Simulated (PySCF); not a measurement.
Isomers of C4H11N.

All values: B3LYP/def2-SVPD (PySCF) at PBE0-D3(BJ)/def2-SVP geometries, gas phase, one conformer each. Core orbitals are frozen in the response; Δα² is half the sum of the squared differences of the principal polarisabilities.

Question: Rank by dipole moment, highest first.
A. `[CH3:1][CH2:2][C@@H:3]([CH3:4])[NH2:5]` with C1–C2–C3–C4 62°, C2–C3–N5–H 178° and 61°
B. `[CH3:1][CH2:2][N:3]([CH3:4])[CH3:5]` with C1–C2–N3–C4 -64°
C. `[CH3:1][CH2:2][NH:3][CH2:4][CH3:5]` with C1–C2–N3–C4 180°, C2–N3–C4–C5 180°

Answer: A (1.22 D), C (0.83 D), B (0.42 D).

Question: Rank by polarisability anisotropy Δα, lowest first.
A. `CC(C)(C)N`
B. `[CH3:1][CH2:2][C@@H:3]([CH3:4])[NH2:5]` with C1–C2–C3–C4 62°, C2–C3–N5–H 178° and 61° (sec-butylamine)
C. `[CH3:1][CH2:2][NH:3][CH2:4][CH3:5]` with C1–C2–N3–C4 180°, C2–N3–C4–C5 180°

Answer: A (0.20 Å³), B (1.50 Å³), C (2.52 Å³).

Question: Rank by HOMO–LUMO gap, lowest first.
A. `[CH3:1][CH2:2][N:3]([CH3:4])[CH3:5]` with C1–C2–N3–C4 -64°
B. `[CH3:1][CH2:2][NH:3][CH2:4][CH3:5]` with C1–C2–N3–C4 180°, C2–N3–C4–C5 180°
C. `[CH3:1][CH2:2][CH2:3][CH2:4][NH2:5]` with C1–C2–C3–C4 179°, C2–C3–C4–N5 178°, C3–C4–N5–H 64° and -179°
D. `CC(C)(C)N`

Answer: A (6.37 eV), B (6.65 eV), D (6.93 eV), C (7.15 eV).

All values together:

```
      SMILES  μ (D)  HOMO (eV)  LUMO (eV)  α (Å³)  Δα (Å³)  ΔSCF removal energy (eV)
   CC(C)(C)N   1.23      -6.69       0.23    9.14     0.20                      9.24
       CCNCC   0.83      -6.16       0.49    9.36     2.52                      8.59
CC[C@@H](C)N   1.22      -6.67       0.43    9.14     1.50                      9.27
     CCN(C)C   0.42      -5.89       0.48    9.35     1.50                      8.19
     CNC(C)C   0.91      -6.19       0.45    9.24     1.55                      8.62
     CC(C)CN   1.28      -6.64       0.46    9.13     1.46                      9.25
       CCCCN   1.26      -6.64       0.51    9.19     2.35                      9.34
```

Conformers: `[CH3:1][CH2:2][NH:3][CH2:4][CH3:5]` with C1–C2–N3–C4 180°, C2–N3–C4–C5 180°; `[CH3:1][CH2:2][C@@H:3]([CH3:4])[NH2:5]` with C1–C2–C3–C4 62°, C2–C3–N5–H 178° and 61°; `[CH3:1][CH2:2][N:3]([CH3:4])[CH3:5]` with C1–C2–N3–C4 -64°; `[CH3:1][NH:2][CH:3]([CH3:4])[CH3:5]` with C1–N2–C3–C4 70°; `[CH3:1][CH:2]([CH3:3])[CH2:4][NH2:5]` with C1–C2–C4–N5 176°, C2–C4–N5–H 173° and -69°; `[CH3:1][CH2:2][CH2:3][CH2:4][NH2:5]` with C1–C2–C3–C4 179°, C2–C3–C4–N5 178°, C3–C4–N5–H 64° and -179°.

Q: By how much does the ΔSCF value exceed −ε(HOMO) over the species that have both?

A: By 2.30 to 2.69 eV, 2.52 eV on average, over 7 species.

Cost: 7 timed runs behind this (TDDFT B3LYP/def2-SVPD; inputs of 16 atoms) needed 30 to 74 s of wall time each (median 48 s), on one thread of Arm Neoverse V1 (where recorded). Some hosts were shared with other jobs, which can slow a run.
